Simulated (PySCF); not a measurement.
Telling isomers of C₃H₅F apart by NMR

Theory: J: B3LYP/pcJ-1, PBE0/pcSseg-1 with gauge-including orbitals, PBE0-D3(BJ)/def2-SVP structure, in PySCF 2.14.0 with density-fitted response routines (a single conformation, in vacuum, relativity neglected, equivalent nuclei averaged).

δ = σ(ref) − σ, references computed at the same level: TMS for 1H (σ = 31.27 ppm) and 13C (σ = 184.41 ppm). Multiplet labels drop J under 1 Hz and among equivalent protons, and merge close values. Unscaled 3J(H,H) run several per cent high. Vicinal couplings that depend on rotamer populations or ring flexing (ring, CH–CH, X–H and H–F types) are those of the one conformer. One-bond C–F couplings are unscaled and too large by tens of Hz. Shifts are as computed. Against solution values, carbons near 30 ppm lie about +2 ppm off and those near 130 ppm about +5 ppm. Of 1211 compounds with measured shifts, 218 miss one by over three times the rms of a fit or turn the order of signals round; such compounds aren't used in these exercises.

(1) Tabulate the signals of `C=CCF`, `C/C=C/F`, `FC1CC1` and their relative energies.

(2) What is the quickest way to tell C/C=C/F from FC1CC1?

(3) What is the quickest way to tell C=CCF from FC1CC1?

(4) What is the quickest way to tell C=CCF from C/C=C/F?

Answers

(1) 
| SMILES | carbon types | δC | δH | E rel. (kcal/mol) |
| --- | --- | --- | --- | --- |
| C=CCF | 1×CH 2×CH2 | 142.3, 120.3, 83.8 | 5.90 (m, 1H), 5.85 (m, 1H), 5.54 (m, 1H), 4.97 (m, 2H) | 3.5 |
| C/C=C/F | 2×CH 1×CH3 | 158.2, 112.1, 12.9 | 6.63 (ddq, 1H), 5.44 (ddq, 1H), 1.63 (ddd, 3H) | 0.0 |
| FC1CC1 | 1×CH 2×CH2 | 68.0, 6.4 | 4.25 (dtt, 1H), 0.80 (m, 2H), 0.47 (m, 2H) | 6.2 |

Energies are electronic energies at PBE0/pcSseg-1 on these geometries, without zero-point or thermal terms, each for the one conformer computed, which needn't be the lowest.

(2) Count the carbon signals: 3 against 2. The first has an alkene CH at 158.2 ppm, the second a three-membered-ring carbon (CH2) at 6.4 ppm. Their most deshielded carbons lie at 158.2 and 68.0 ppm. In the proton spectra the most deshielded non-exchanging signals are 6.63 (ddq, J = 90.1, 12.2, 2.4 Hz, 1H) and 4.25 (dtt, J = 70.3, 6.9, 2.7 Hz, 1H).

(3) Count the carbon signals: 3 against 2. The first has an alkene CH at 142.3 ppm, the second a three-membered-ring carbon (CH) at 68.0 ppm. In the proton spectra the most deshielded non-exchanging signals are 5.90 (m, 1H) and 4.25 (dtt, J = 70.3, 6.9, 2.7 Hz, 1H).

(4) Both give the same number of carbon signals, but DEPT or the intensities differ. The first has a terminal =CH2 carbon at 120.3 ppm, the second an allylic methyl carbon (CH3) at 12.9 ppm. Their most deshielded carbons lie at 142.3 and 158.2 ppm. In the proton spectra the most deshielded non-exchanging signals are 5.90 (m, 1H) and 6.63 (ddq, J = 90.1, 12.2, 2.4 Hz, 1H).

Wall time of the runs with 9 atoms in the input: PBE0/pcSseg-1 NMR shielding (3 runs), 3.4 to 4.5 s each; B3LYP/pcJ-1 indirect spin-spin coupling (3 runs), 9.9 to 16 s each. They ran on one thread of Arm Neoverse V1 (where recorded). The times give a sense of scale, and aren't a controlled comparison. Some hosts were shared with other jobs, which can slow a run.
